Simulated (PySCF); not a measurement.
Species: C3H4ClF.
Atom-mapped SMILES: `[F:1][C:2]1([Cl:3])[CH2:4][CH2:5]1` (hydrogens: H6, H7 on C4; H8, H9 on C5)

Method: PySCF, PBE0-D3(BJ)/def2-SVP geometry optimisation, gas phase; density fitting, grid level 1; the optimiser is geomeTRIC in internal coordinates, started from a GFN2-xTB structure.

Step 1: E = -18395.8234 eV
```
atom  x, y, z in Å  |  force x, y, z in eV/Å
F1     -1.2913    1.1382    0.7802    0.475   0.779   0.275
C2     -0.4595    0.6087   -0.1313   -0.356  -0.497  -0.287
Cl3    -0.8576    1.1764   -1.7436    0.162   0.169  -0.026
C4      0.9268    0.1595    0.1951   -0.102  -0.812   0.200
C5     -0.2223   -0.8257    0.0811   -0.869  -0.272  -0.116
H6      1.6635    0.0224   -0.6000   -0.032   0.602  -0.121
H7      1.3614    0.2739    1.1920   -0.149   0.332   0.014
H8     -0.4023   -1.4738   -0.7808    0.546  -0.129   0.009
H9     -0.7424   -1.1477    0.9901    0.325  -0.171   0.053
```

Step 2: E = -18395.9926 eV
```
atom  x, y, z in Å  |  force x, y, z in eV/Å
F1     -1.2284    1.2137    0.7944    0.307   0.198   0.009
C2     -0.4761    0.5952   -0.1353   -0.146  -0.285  -0.071
Cl3    -0.8255    1.2049   -1.7448    0.027   0.024   0.023
C4      0.8959    0.1432    0.1925    0.144  -0.705   0.026
C5     -0.2423   -0.8577    0.0789   -0.787   0.313  -0.002
H6      1.6303    0.0580   -0.6117    0.013   0.398  -0.034
H7      1.3189    0.2993    1.1883   -0.114   0.220   0.009
H8     -0.3722   -1.5226   -0.7785    0.355  -0.027  -0.010
H9     -0.7239   -1.2021    0.9989    0.199  -0.134   0.050
```

Step 3: E = -18396.0661 eV
```
atom  x, y, z in Å  |  force x, y, z in eV/Å
F1     -1.1545    1.2674    0.8016   -0.060   0.006   0.030
C2     -0.4808    0.5822   -0.1382   -0.050   0.011   0.004
Cl3    -0.8071    1.2110   -1.7441   -0.043  -0.021  -0.021
C4      0.8756    0.1106    0.1913    0.233  -0.296  -0.131
C5     -0.2806   -0.8746    0.0760   -0.208   0.263   0.097
H6      1.6090    0.1097   -0.6184    0.044   0.026   0.041
H7      1.2746    0.3253    1.1859   -0.069   0.054   0.017
H8     -0.3464   -1.5500   -0.7793    0.087   0.020  -0.029
H9     -0.7132   -1.2498    1.0079    0.066  -0.063  -0.009
```

Step 4: E = -18396.0725 eV
```
atom  x, y, z in Å  |  force x, y, z in eV/Å
F1     -1.1494    1.2766    0.8031   -0.007  -0.025  -0.007
C2     -0.4810    0.5857   -0.1380   -0.009  -0.002   0.006
Cl3    -0.8165    1.2076   -1.7456   -0.017  -0.014   0.006
C4      0.8770    0.1003    0.1900    0.083  -0.054  -0.103
C5     -0.2897   -0.8695    0.0752   -0.049   0.105   0.088
H6      1.6158    0.1060   -0.6147    0.026  -0.012   0.028
H7      1.2657    0.3274    1.1859   -0.043   0.018   0.019
H8     -0.3381   -1.5447   -0.7815    0.003   0.026  -0.026
H9     -0.7073   -1.2575    1.0082    0.013  -0.043  -0.011
```

Question: Estimate the geometry and energy of step 5. (The exact step hangs on the optimiser's Hessian estimate; all steps are aligned on step 4, rigid shifts and turns removed.)

Answer: E = -18396.0740 eV, largest force 0.070 eV/Å
```
atom  x, y, z in Å  |  force x, y, z in eV/Å
F1     -1.1462    1.2794    0.8037    0.011  -0.006  -0.002
C2     -0.4800    0.5873   -0.1380    0.004  -0.002  -0.001
Cl3    -0.8241    1.2022   -1.7462   -0.005  -0.002   0.004
C4      0.8792    0.0969    0.1887    0.006   0.038  -0.058
C5     -0.2929   -0.8658    0.0757    0.017  -0.010   0.060
H6      1.6234    0.1011   -0.6109    0.013  -0.015   0.014
H7      1.2593    0.3305    1.1866   -0.023  -0.001   0.010
H8     -0.3384   -1.5366   -0.7847   -0.016   0.019  -0.016
H9     -0.7039   -1.2631    1.0077   -0.006  -0.021  -0.011
```

The energy changes by -0.0015 eV. The first-order estimate −F·Δx gives -0.0025 eV and the mean of the old and new forces, exact on a quadratic surface, -0.0016 eV. The step makes an angle of 57° with the force vector and moves no atom by more than 0.010 Å.

What follows is the cost of the whole optimisation. On Intel Xeon Platinum 8488C, one thread, no GPU, shared host with 192 logical CPUs at a one-minute load of 79, this took 26 s of wall time and 0.40 GiB of memory at its peak.
